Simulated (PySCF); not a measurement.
C₅H₁₁P.
SMILES: `P(CC)CC=C`

Level of theory: TDDFT CAM-B3LYP/def2-SVPD, vertical, gas phase, core orbitals frozen in the response (PySCF 2.14.0, density-fitted response routines). The structure is a single GFN2-xTB conformer in the gas phase; no vibrational or solvent corrections. Torsions of this conformer, `[CH2:1]=[CH:2][CH2:3][PH:4][CH2:5][CH3:6]`: C1–C2–C3–P4 -109°, C2–C3–P4–C5 165°, C3–P4–C5–C6 -169°.

Computed singlets:

| state | E (eV) | f |
| --- | --- | --- |
| S1 | 6.26 | 0.017 |
| S2 | 6.51 | 0.129 |
| S3 | 6.62 | 0.049 |
| S4 | 7.05 | 0.063 |
| S5 | 7.22 | 0.310 |
| S6 | 7.44 | 0.066 |
| S7 | 7.54 | 0.160 |
| S8 | 7.75 | 0.053 |

Build the mean polarisability up from these states and compare it with the full response value.

Each state adds f / ΔE² (ΔE in hartree, 27.2114 eV).

| state | f/ΔE² (au) | running sum (au) | running share of α (%) |
| --- | --- | --- | --- |
| S1 | 0.32 | 0.32 | 0.4 |
| S2 | 2.25 | 2.57 | 2.9 |
| S3 | 0.83 | 3.40 | 3.8 |
| S4 | 0.94 | 4.34 | 4.9 |
| S5 | 4.41 | 8.75 | 9.8 |
| S6 | 0.89 | 9.63 | 10.8 |
| S7 | 2.09 | 11.72 | 13.1 |
| S8 | 0.65 | 12.37 | 13.9 |

The full response gives 89.29 au (13.23 Å³), so 76.9 au comes from the higher roots of the same equations.

By how much does the contribution of these states grow at 532 nm?

With ω = 0.0856 hartree each state's term in the mean polarisability goes from f / ΔE² to f / (ΔE² − ω²); the sum over all 8 states goes from 12.37 to 13.88 au, a rise of 1.51 au.

The largest single term belongs to S5, which also has the largest f.

Timing: the TDDFT CAM-B3LYP/def2-SVPD run behind this (17 atoms in its input) took 72 s of wall time on one thread (processor not recorded).
